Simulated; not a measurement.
Input file for the program: R-r2SCAN/def2-TZVPPD on HF (SMILES F). Files ending in .json are basis or fitting sets from the Basis Set Exchange.

Input:
```yaml
crystal:
  periodic: [false, false, false]
  atoms:
    - {symbol: F, position_ang: [-0.14212797, -0.33611991, 2.93754820]}
    - {symbol: H, position_ang: [0.00303350, -0.11431694, 2.04419509]}
basis:
  gaussian:
    orbitals: def2-TZVPPD.json
hamiltonian:
  xc: {name: r2SCAN}
scf: {lower_state_search: off}
```

Program output:

```
WARN dft: RAYON_NUM_THREADS=2 ignored (pool sized by the plan → 2); use --threads N
Functional definition: r2SCAN
these checks for a lower state are left out or cut short: stability, starts, cluster_reference, orbital_swaps, neighbouring_geometries, increment
integrals: 0.00 GiB planned
256 factors; their error is unknown
mean field: 0.09 GiB planned
mean field evaluation 1: about -2731.8245 eV, gradient 3.4e1 eV
mean field evaluation 2: about -2728.5439 eV, gradient 6.0e1 eV
mean field evaluation 4: about -2733.3474 eV, gradient 3.7e-1 eV
mean field evaluation 8: about -2733.3464 eV, gradient 1.3e-3 eV
mean field -2733.34635949 eV, -100.4486259827 hartree, gradient 3.9e-7 eV, S^2 0.000000; 0 other end points of the search recorded, 0 dependent functions left out
reference -2733.34637260 eV, -100.4486264645 hartree; 5, 5 occupied and 52, 52 virtual orbitals, 256 factors
Total energy: -2733.34637260 eV, -100.4486264645 hartree
Checks for a lower state left out: stability, starts, cluster_reference, orbital_swaps, neighbouring_geometries, increment
```

The calculation finished and met its thresholds.

Cost: roughly 0.25 core-seconds.
